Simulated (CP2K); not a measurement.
**CH5OSi (SMILES [CH2][SiH2]O): UBLYP-D3(BJ)/DZVP-MOLOPT-SR-GTH (core potential)**

What is the vertical ionisation energy of CH5OSi at UBLYP-D3(BJ)/DZVP-MOLOPT-SR-GTH (core potential)? 

The results are computed with CP2K 2026.2.

2 further runs of the same task are left out: 2 set aside as unsound or not needed.

**1. Starting point**

CH5OSi: 8 atoms, total charge 0, spin state doublet. As SMILES, `[CH2][SiH2]O`. The shape is that of a PBE0-D4/def2-TZVP optimisation. This is one conformer, not always the lowest.

Bond lengths: C1–Si2 1.840 Å, Si2–O3 1.650 Å, C1–H4 1.086 Å, C1–H5 1.087 Å, Si2–H6 1.485 Å, Si2–H7 1.490 Å, O3–H8 0.958 Å. Angles: C1–Si2–O3 112.2°, C1–Si2–H6 111.4°, C1–Si2–H7 108.0°, O3–Si2–H6 104.2°, O3–Si2–H7 111.6°, Si2–C1–H4 122.8°, Si2–C1–H5 122.5°, Si2–O3–H8 117.1°, H6–Si2–H7 109.4°, H4–C1–H5 114.6°.

**2. The energy at UBLYP-D3(BJ)/DZVP-MOLOPT-SR-GTH (core potential)**

calc.inp

```
&GLOBAL
   PROJECT calc
   RUN_TYPE ENERGY
   PRINT_LEVEL MEDIUM
&END GLOBAL

&FORCE_EVAL
   METHOD Quickstep
   &DFT
      BASIS_SET_FILE_NAME BASIS_MOLOPT
      POTENTIAL_FILE_NAME GTH_POTENTIALS
      CHARGE 0
      MULTIPLICITY 2
      UKS T
      &QS
         METHOD GPW
         EPS_DEFAULT 1.0E-10
      &END QS
      ! plane-wave cutoff in Ry
      &MGRID
         CUTOFF 400
         REL_CUTOFF 50
         NGRIDS 4
      &END MGRID
      ! cluster boundary conditions
      &POISSON
         PERIODIC NONE
         POISSON_SOLVER MULTIPOLE
      &END POISSON
      ! SCF settings
      &SCF
         SCF_GUESS ATOMIC
         EPS_SCF 1.0E-05
         MAX_SCF 40
         &OT ON
            MINIMIZER DIIS
            PRECONDITIONER FULL_ALL
         &END OT
         &OUTER_SCF
            EPS_SCF 1.0E-05
            MAX_SCF 2
         &END OUTER_SCF
      &END SCF
      ! exchange and correlation
      &XC
         &XC_FUNCTIONAL BLYP
         &END XC_FUNCTIONAL
         &VDW_POTENTIAL
            POTENTIAL_TYPE PAIR_POTENTIAL
            &PAIR_POTENTIAL
               TYPE DFTD3(BJ)
               PARAMETER_FILE_NAME dftd3.dat
               REFERENCE_FUNCTIONAL BLYP
               R_CUTOFF 15
            &END PAIR_POTENTIAL
         &END VDW_POTENTIAL
      &END XC
      &PRINT
         &MOMENTS
            PERIODIC F
            REFERENCE COM
            MAX_MOMENT 1
         &END MOMENTS
         &MO_CUBES
            NLUMO 2
            NHOMO -1
            WRITE_CUBE F
         &END MO_CUBES
         &HIRSHFELD OFF
         &END HIRSHFELD
      &END PRINT
   &END DFT
   ! structure
   &SUBSYS
      ! vacuum box
      &CELL
         ABC [angstrom] 10.2 9.7 10.4
         PERIODIC NONE
      &END CELL
      &COORD
         C      4.342250     5.538400     4.564900
         Si     5.857750     5.015400     5.467400
         O      5.506550     4.296200     6.910700
         H      4.232950     5.437400     3.489300
         H      3.500650     6.012100     5.063000
         H      6.699350     6.181700     5.836900
         H      6.634750     4.108300     4.576500
         H      4.947950     3.518300     6.885700
      &END COORD
      &KIND C
         BASIS_SET DZVP-MOLOPT-SR-GTH-q4
         POTENTIAL GTH-BLYP-q4
      &END KIND
      &KIND Si
         BASIS_SET DZVP-MOLOPT-SR-GTH-q4
         POTENTIAL GTH-BLYP-q4
      &END KIND
      &KIND O
         BASIS_SET DZVP-MOLOPT-SR-GTH-q6
         POTENTIAL GTH-BLYP-q6
      &END KIND
      &KIND H
         BASIS_SET DZVP-MOLOPT-SR-GTH-q1
         POTENTIAL GTH-BLYP-q1
      &END KIND
   &END SUBSYS
&END FORCE_EVAL
```

Command:

```console
$ OMP_NUM_THREADS=1 cp2k.psmp -i calc.inp -o calc.out
```

Output:

```text
CP2K| version string:                                       CP2K version 2026.2
[...]
 GLOBAL| Method name                                                        CP2K
[...]
 GLOBAL| Run type                                                         ENERGY
[...]
 DFT| Spin unrestricted (spin-polarized) Kohn-Sham calculation               UKS
 DFT| Multiplicity                                                             2
[...]
 DFT| Charge                                                                   0
[...]
 FUNCTIONAL| BECKE88:
 FUNCTIONAL| LYP:
[...]
 QS| Method:                                                                 GPW
[...]
 QS| Density cutoff [a.u.]:                                                200.0
[...]
 QS| Relative density cutoff [a.u.]:                                        25.0
[...]
                             - Atoms:                                          8
[...]
                             - Spherical basis functions:                     64
[...]
 Number of electrons:                                                         10
[...]
     1 OT DIIS     0.15E+00    3.3     0.08852259       -26.9763822757 -2.70E+01
[...]
    17 OT DIIS     0.15E+00    4.7     0.00000846       -28.5286308230 -4.95E-08
  *** SCF run converged in    17 steps ***
[...]
  Overlap energy of the core charge distribution:               0.00000072897095
  Self energy of the core charge distribution:                -72.38101957677392
  Core Hamiltonian energy:                                     20.94562393251583
  Hartree energy:                                              31.13319378625065
  Exchange-correlation energy:                                 -8.21638705217485
  Dispersion energy:                                           -0.01004264179899
  Total energy:                                               -28.52863082301031
[...]
                     Mulliken Population Analysis
 #  Atom  Element  Kind  Atomic population (alpha,beta) Net charge  Spin moment
       1     C        1         2.556566     1.628108    -0.184674     0.928458
       2     Si       2         1.882719     1.845994     0.271287     0.036725
       3     O        3         3.201230     3.188414    -0.389644     0.012816
       4     H        4         0.472681     0.477758     0.049562    -0.005077
       5     H        4         0.471708     0.477662     0.050630    -0.005954
       6     H        4         0.497905     0.469085     0.033010     0.028821
       7     H        4         0.488971     0.483715     0.027314     0.005256
       8     H        4         0.428220     0.429265     0.142514    -0.001045
 # Total charge and spin       10.000000     9.000000     0.000000     1.000000
[...]
  Dipole moment [Debye]
    X= -0.1171549E+01 Y= -0.6331256E+00 Z= -0.9402778E+00  Total=      1.6301831
[...]
 HOMO - LUMO gap [eV] :    3.729776
 ENERGY| Total FORCE_EVAL ( QS ) energy [hartree]            -28.528630823010314
[...]
```

Run time: 71 s. Hardware: 1 thread of Intel Xeon at 2.70GHz, shared host; peak memory 1.1 GiB.

**3. The singlet cation at the same level**

calc.inp

```
&GLOBAL
  PROJECT_NAME calc
  RUN_TYPE ENERGY
  PRINT_LEVEL MEDIUM
&END GLOBAL

&FORCE_EVAL
  METHOD QS
  &DFT
    BASIS_SET_FILE_NAME BASIS_MOLOPT
    POTENTIAL_FILE_NAME GTH_POTENTIALS
    CHARGE 1
    MULTIPLICITY 1
    &QS
      METHOD GPW
      EPS_DEFAULT 1.0E-10
    &END QS
    &MGRID
      CUTOFF 400
      REL_CUTOFF 50
      NGRIDS 4
    &END MGRID
    &POISSON
      PERIODIC NONE
      POISSON_SOLVER MULTIPOLE
    &END POISSON
    &SCF
      SCF_GUESS ATOMIC
      EPS_SCF 1.0E-06
      MAX_SCF 150
      ADDED_MOS 5
      &DIAGONALIZATION
        ALGORITHM STANDARD
      &END DIAGONALIZATION
      &MIXING
        METHOD BROYDEN_MIXING
        ALPHA 0.3
        NBUFFER 8
      &END MIXING
    &END SCF
    &XC
      &XC_FUNCTIONAL BLYP
      &END XC_FUNCTIONAL
      &VDW_POTENTIAL
        POTENTIAL_TYPE PAIR_POTENTIAL
        &PAIR_POTENTIAL
          TYPE DFTD3(BJ)
          PARAMETER_FILE_NAME dftd3.dat
          REFERENCE_FUNCTIONAL BLYP
          R_CUTOFF 15
        &END PAIR_POTENTIAL
      &END VDW_POTENTIAL
    &END XC
    &PRINT
      &MOMENTS
        PERIODIC F
        REFERENCE COM
        MAX_MOMENT 1
      &END MOMENTS
      &MO ON
        ENERGIES T
        OCCUPATION_NUMBERS T
        NDIGITS 6
        &EACH
          QS_SCF 0
        &END EACH
        ADD_LAST NUMERIC
      &END MO
      &HIRSHFELD OFF
      &END HIRSHFELD
    &END PRINT
  &END DFT
  &SUBSYS
    &CELL
      ABC [angstrom] 10.2 9.7 10.4
      PERIODIC NONE
    &END CELL
    &COORD
      SCALED T
      C    0.42571078   0.57096907   0.43893269
      Si   0.57428922   0.51705155   0.52571154
      O    0.53985784   0.44290722   0.66449038
      H    0.41499510   0.56055670   0.33550962
      H    0.34320098   0.61980412   0.48682692
      H    0.65679902   0.63728866   0.56124038
      H    0.65046569   0.42353608   0.44004808
      H    0.48509314   0.36271134   0.66208654
    &END COORD
    &KIND C
      BASIS_SET DZVP-MOLOPT-SR-GTH-q4
      POTENTIAL GTH-BLYP-q4
    &END KIND
    &KIND Si
      BASIS_SET DZVP-MOLOPT-SR-GTH-q4
      POTENTIAL GTH-BLYP-q4
    &END KIND
    &KIND O
      BASIS_SET DZVP-MOLOPT-SR-GTH-q6
      POTENTIAL GTH-BLYP-q6
    &END KIND
    &KIND H
      BASIS_SET DZVP-MOLOPT-SR-GTH-q1
      POTENTIAL GTH-BLYP-q1
    &END KIND
  &END SUBSYS
&END FORCE_EVAL
```

Command:

```console
$ OMP_NUM_THREADS=1 cp2k.psmp -i calc.inp -o calc.out
```

Output, shortened:

```text
CP2K| version string:                                       CP2K version 2026.2
[...]
 GLOBAL| Method name                                                        CP2K
[...]
 GLOBAL| Run type                                                         ENERGY
[...]
 DFT| Spin restricted Kohn-Sham (RKS) calculation                            RKS
 DFT| Multiplicity                                                             1
[...]
 DFT| Charge                                                                   1
[...]
 FUNCTIONAL| BECKE88:
 FUNCTIONAL| LYP:
[...]
 QS| Method:                                                                 GPW
[...]
 QS| Density cutoff [a.u.]:                                                200.0
[...]
 QS| Relative density cutoff [a.u.]:                                        25.0
[...]
                             - Atoms:                                          8
[...]
                             - Spherical basis functions:                     64
[...]
 Number of electrons:                                                         18
[...]
     1 NoMix/Diag. 0.30E+00    2.1     1.00799872       -27.1591424952 -2.72E+01
[...]
    22 Broy./Diag. 0.30E+00    3.3     0.00000098       -28.1958193906  1.46E-06
  *** SCF run converged in    22 steps ***
[...]
  Overlap energy of the core charge distribution:               0.00000072897207
  Self energy of the core charge distribution:                -72.38101957677392
  Core Hamiltonian energy:                                     20.51463101022771
  Hartree energy:                                              31.54649164176945
  Exchange-correlation energy:                                 -7.86588055300800
  Dispersion energy:                                           -0.01004264180144
  Total energy:                                               -28.19581939061413
[...]
                     Mulliken Population Analysis
 #  Atom  Element  Kind  Atomic population                           Net charge
       1     C        1          3.828550                              0.171450
       2     Si       2          3.464860                              0.535140
       3     O        3          6.276173                             -0.276173
[...]
  Dipole moment [Debye]
    X= -0.2787823E+01 Y=  0.9139661E+00 Z= -0.3661558E+01  Total=      4.6919398
 ENERGY| Total FORCE_EVAL ( QS ) energy [hartree]            -28.195819390614126
[...]
```

It took 69 s on 1 thread of Intel Xeon at 2.70GHz, shared host; peak memory 1.4 GiB.

**4. Results**

At UBLYP-D3(BJ)/DZVP-MOLOPT-SR-GTH (core potential):

```
                                          quantity          value
                      doublet CH5OSi: total energy   -28.52863 Eh
                     doublet CH5OSi: dipole moment         1.63 D
doublet CH5OSi: HOMO energy (highest over α and β)       -5.47 eV
 doublet CH5OSi: LUMO energy (lowest over α and β)       -3.28 eV
                 doublet CH5OSi: dispersion energy  -26.37 kJ/mol
                              doublet CH5OSi: ⟨S²⟩          0.753
                      singlet cation: total energy   -28.19582 Eh
                       singlet cation: HOMO energy      -13.29 eV
                       singlet cation: LUMO energy      -12.28 eV
                     singlet cation: HOMO–LUMO gap        1.00 eV
                 singlet cation: dispersion energy  -26.37 kJ/mol
vertical ionisation energy (to the singlet cation)       9.056 eV
```

**Reading.** Removing an electron at fixed nuclei costs 9.06 eV (209 kcal/mol). Only the singlet of the ionised species was computed; a triplet could lie lower.
